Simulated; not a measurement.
Input file for the program: U-CCSD(T)/cc-pVDZ on OH, 2S+1 = 2, a point of a bond scan (R = 2.637 Å).

Input:
```yaml
crystal:
  periodic: [false, false, false]
  atoms:
    - {symbol: O, position_ang: [-0.00000000, -0.00000000, -0.10853160]}
    - {symbol: H, position_ang: [0.00000000, 0.00000000, 2.52878633]}
basis:
  gaussian:
    orbitals: cc-pVDZ
magnetization: {spin_polarized: true, initial_magnetization: 1}
correlation: {method: ccsd_t, electrons: outside_noble_gas}
scf: {omitted_lower_state_checks: [cluster_reference]}
```

Give the final energy of this run.

-75.4101 hartree (reference determinant -75.2916, T1 diagnostic 0.006). Its determinant has ⟨S²⟩ = 1.74, a mixture of spin states.
